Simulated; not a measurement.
The input, for the program:

```yaml
crystal:
  periodic: [false, false, false]
  atoms:
    - {symbol: Ga, position_ang: [0.000000, 0.011122, 0.413080]}
    - {symbol: Be, position_ang: [0.000000, -0.283348, -2.971397]}
    - {symbol: H, position_ang: [0.000000, 1.764105, -2.006474]}
basis:
  gaussian: {orbitals: def2-SVP}
magnetization: {spin_polarized: false}
correlation: {method: ccsdt_q_b, electrons: outside_noble_gas}
scf: {lower_state_search: full}
```

```sh
$ dft run in.yaml --threads 1 --pin off --events-out ev --progress --plain --max-ram 2393MiB
```

The program prints:

```
786 factors; integrals over basis functions are off by at most 2.0e-7 eV
mean field evaluation 1: about -52735.2929 eV, gradient 1.0e1 eV
mean field evaluation 2: about -52735.3285 eV, gradient 1.0e1 eV
mean field evaluation 4: about -52736.4728 eV, gradient 1.5e0 eV
mean field evaluation 8: about -52736.4881 eV, gradient 7.6e-2 eV
mean field evaluation 16: about -52736.3881 eV, gradient 3.4e0 eV
mean field evaluation 32: about -52736.4884 eV, gradient 2.3e-2 eV
mean field evaluation 64: about -52735.7400 eV, gradient 7.2e0 eV
mean field evaluation 96: about -52725.9716 eV, gradient 6.4e0 eV
mean field evaluation 128: about -52722.8049 eV, gradient 1.1e1 eV
mean field -52736.48843371 eV, -1938.0302038629 hartree, gradient 3.1e-6 eV, S^2 0.000000; 4 other end points of the search recorded, 0 dependent functions left out; unrestricted orbitals would lower it
15 core orbitals not correlated: weight in the atoms' cores, before any rotation towards them, 1.000 or more for the frozen orbitals, at most 0.000 for the correlated occupied ones
reference -52736.48843371 eV, -1938.0302038629 hartree; 3, 3 occupied and 28, 28 virtual orbitals, 786 factors
second order -2.11614240 eV of doubles, -0.00000000 eV of singles
cycle   1  -2.67867907 eV  change   -5.6e-1 eV  update   1.3e-1
...
cycle  18  -3.39978627 eV  change    1.5e-5 eV  update   1.8e-5
cycle  19  -3.39979294 eV  change   -6.7e-6 eV  update   1.2e-5
cycle  20  -3.39979053 eV  change    2.4e-6 eV  update   7.3e-6
cycle  21  -3.39978666 eV  change    3.9e-6 eV  update   4.5e-6
cycle  22  -3.39978694 eV  change   -2.9e-7 eV  update   2.7e-6
cycle  23  -3.39978814 eV  change   -1.2e-6 eV  update   1.6e-6
cycle  24  -3.39978889 eV  change   -7.6e-7 eV  update   6.9e-7
cycle  25  -3.39978857 eV  change    3.2e-7 eV  update   3.2e-7
cycle  26  -3.39978826 eV  change    3.2e-7 eV  update   1.8e-7
cycle  27  -3.39978799 eV  change    2.6e-7 eV  update   1.1e-7
perturbative correction -0.02361814 eV, -0.0008679507 hartree
Total energy: -52739.91183984 eV, -1938.1560117180 hartree
```

The T1 diagnostic is 0.074.

Ran on 1 thread of Arm Neoverse V2, shared host: 2.3 s wall, 0.11 GiB peak host memory.
